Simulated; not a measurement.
Stretching the C1–H2 bond in CH3 (SMILES [CH3]) (multiplicity 2 held, fragments rigid). Energies count from the point at 1.079 Å.
Geometry at that point (charge 0, multiplicity 2):
```xyz
4

C      0.00000     0.00000     0.00000
H      1.06914    -0.14559    -0.00232
H     -0.66065    -0.85311     0.00453
H     -0.40850     0.99869    -0.00221
```

R- and RO- levels are restricted; in cc, def2 and unpolarised 6-31G sets they are followed outwards from rest. Unrestricted levels (U-) break spin symmetry where that is lower. Active spaces are followed from a long bond inwards. Full CI gives the lowest state of the spin. Levels need not reach the same state.

Correlated levels freeze the cores.

The values were computed with an electronic-structure code (Gaussian orbitals). Each number belongs to the level named beside it.

```tsv
level	energy at R = 3.453 Å (kJ/mol)
U-HF/6-31G	364.8
RO-MP2/6-31G	___
U-MP2/6-31G	424.5
U-SCS-MP2/6-31G	431.4
U-CCSD(T)/6-31G	433.7
CASSCF(3,3)/6-31G	___
FIC-NEVPT4(SD) on CASSCF(3,3)/6-31G	432.3
FIC-MRCISD on CASSCF(3,3)/6-31G	431.3
FCI/6-31G	433.2
```

Problem. Complete the blanks.

Solution. 
- RO-MP2/6-31G, energy at R = 3.453 Å (kJ/mol): 639.2
- CASSCF(3,3)/6-31G, energy at R = 3.453 Å (kJ/mol): 410.0

Doubts at one or more of the structures used: a spin-contaminated determinant (U-HF/6-31G, U-MP2/6-31G, U-SCS-MP2/6-31G, U-CCSD(T)/6-31G); a restricted determinant that unrestricted orbitals would lower (RO-MP2/6-31G).

The program is a first-principles code.
